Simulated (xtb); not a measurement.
xtb input:

```bash
xtb mol.xyz --gfn 2 --ohess tight --chrg 1 --uhf 0
```
mol.xyz:
```
5

C      0.76009427    -0.08268874     0.07035457
C     -0.46546375     0.03574669     0.01355337
H      1.86816782    -0.23968810     0.08431241
H     -1.01158120     1.01147523    -0.04825301
H     -1.22478619    -0.71978683    -0.03939898
```

What final total energy does it print?

-5.20026 Eh (GFN2-xTB).
